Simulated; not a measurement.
Structure relaxation of IrPt

Computed with DFT PBE, scalar-relativistic, plane waves, PAW. Cutoff 420 eV, Γ-centred k mesh, Gaussian smearing, no spin polarisation in the final step.

The start puts IrPt on the zinc blende structure type (F-43m, No. 216), with Ir in place of Zn, Pt in place of S, at a guessed volume.

```yaml
crystal:
  lattice:
    - [0.00000, 2.51913, 2.51913]
    - [2.51913, 0.00000, 2.51913]
    - [2.51913, 2.51913, 0.00000]
  atoms:
    - { symbol: Ir, position: [0.00000, 0.00000, 0.00000] }
    - { symbol: Pt, position: [0.75000, 0.75000, 0.75000] }
```

Cell and atoms relax at zero pressure; the relaxation can't lower the symmetry of the start. After a coarse first stage the cell is made exact in the group found at 0.06 Å.

Energies over the elements count from the elements' standard structures at the same level, with no empirical corrections.

**Question.** Which crystal results?

**Answer.** It keeps F-43m (No. 216). The result has the zinc blende structure. Conventional cell: a = 5.659 Å. Around Ir lie 4 Pt at 2.45 Å; around Pt lie 4 Ir at 2.45 Å.

Space group F-43m (No. 216). a = 5.659 Å, b = 5.659 Å, c = 5.659 Å, α = 90.00°, β = 90.00°, γ = 90.00°
```json
{"atom": "Ir", "site": "4a", "symmetry": "-43m", "x": "0.0000", "y": "0.0000", "z": "0.0000"}
{"atom": "Pt", "site": "4c", "symmetry": "-43m", "x": "0.2500", "y": "0.2500", "z": "0.2500"}
```

**Question.** What are its volume, energy, density and gap?

**Answer.** The volume per atom is 22.65 Å³. The density is 14.20 g/cm³, the energy over the elements is 1.21 eV/atom and the gap on the 18×18×18 mesh is 0 eV (a metal).

The final run used a 18×18×18 mesh on its 2-atom cell and 0.10 eV smearing. For metals, differences of a few meV/atom aren't resolved. Spin–orbit coupling is left out. A structure relaxed within its symmetry needn't be a true minimum. The steps took roughly 28 core-seconds in all.

Cost: 3 runs of about 0.46 core-minutes in all, on Intel Xeon 6975P-C (Granite Rapids) (shared hosts).